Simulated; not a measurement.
in.yaml

```yaml
crystal:
  periodic: [false, false, false]
  atoms:
    - {symbol: C, position_ang: [0.007608, -0.012790, 0.000038]}
    - {symbol: H, position_ang: [1.087539, 0.001235, -0.000283]}
    - {symbol: H, position_ang: [-0.657981, 1.106221, -0.003258]}
    - {symbol: H, position_ang: [-0.520211, -0.955046, 0.003093]}
basis:
  gaussian: {orbitals: def2-mTZVP}
magnetization: {spin_polarized: false, initial_magnetization: 1}
correlation: {method: ccsd_t, electrons: all}
accuracy: high
scf: {lower_state_search: full}
```

```sh
$ dft run in.yaml --threads 1 --pin off --events-out ev --progress --plain --max-ram 2393MiB
```

The program prints:

```
542 factors; integrals over basis functions are off by at most 8.7e-9 eV
mean field evaluation 1: about -1075.3626 eV, gradient 1.3e1 eV
mean field evaluation 2: about -1075.3630 eV, gradient 1.3e1 eV
mean field evaluation 4: about -1075.9328 eV, gradient 1.5e0 eV
mean field evaluation 8: about -1075.9397 eV, gradient 2.1e-4 eV
mean field evaluation 16: about -1075.9388 eV, gradient 1.2e-1 eV
mean field evaluation 32: about -1075.9397 eV, gradient 6.3e-9 eV
mean field -1075.93974327 eV, -39.5400562672 hartree, gradient 1.7e-8 eV, S^2 0.750000; 3 other end points of the search recorded, 0 dependent functions left out
mean field evaluation 64: about -1076.0510 eV, gradient 1.2e0 eV
reference -1075.93974327 eV, -39.5400562672 hartree; 5, 4 occupied and 23, 24 virtual orbitals, 542 factors
second order -3.69066062 eV of doubles, -0.06915950 eV of singles
cycle   1  -4.18721070 eV  change   -4.3e-1 eV  update   4.8e-2
cycle   2  -4.36011273 eV  change   -1.7e-1 eV  update   1.8e-2
cycle   3  -4.38164384 eV  change   -2.2e-2 eV  update   6.1e-3
cycle   4  -4.38330910 eV  change   -1.7e-3 eV  update   2.6e-3
cycle   5  -4.38399749 eV  change   -6.9e-4 eV  update   9.2e-4
cycle   6  -4.38406444 eV  change   -6.7e-5 eV  update   2.9e-4
cycle   7  -4.38414257 eV  change   -7.8e-5 eV  update   1.0e-4
cycle   8  -4.38413221 eV  change    1.0e-5 eV  update   3.2e-5
cycle   9  -4.38413429 eV  change   -2.1e-6 eV  update   9.6e-6
cycle  10  -4.38413559 eV  change   -1.3e-6 eV  update   2.8e-6
cycle  11  -4.38413503 eV  change    5.6e-7 eV  update   9.9e-7
cycle  12  -4.38413489 eV  change    1.4e-7 eV  update   2.9e-7
cycle  13  -4.38413493 eV  change   -3.4e-8 eV  update   9.8e-8
cycle  14  -4.38413499 eV  change   -6.2e-8 eV  update   3.0e-8
cycle  15  -4.38413500 eV  change   -1.1e-8 eV  update   1.6e-8
cycle  16  -4.38413498 eV  change    1.7e-8 eV  update   4.6e-8
cycle  17  -4.38413499 eV  change   -8.4e-9 eV  update   1.4e-8
cycle  18  -4.38413499 eV  change  -6.9e-10 eV  update   3.4e-9
cycle  19  -4.38413499 eV  change    1.0e-9 eV  update   1.2e-9
cycle  20  -4.38413499 eV  change   8.9e-10 eV  update  4.4e-10
cycle  21  -4.38413499 eV  change   2.4e-10 eV  update  1.7e-10
perturbative correction -0.08961386 eV, -0.0032932487 hartree
Total energy: -1080.41349213 eV, -39.7044635051 hartree
```

Ran on 1 thread of Arm Neoverse V1, shared host: 0.84 s wall, 0.09 GiB peak host memory.
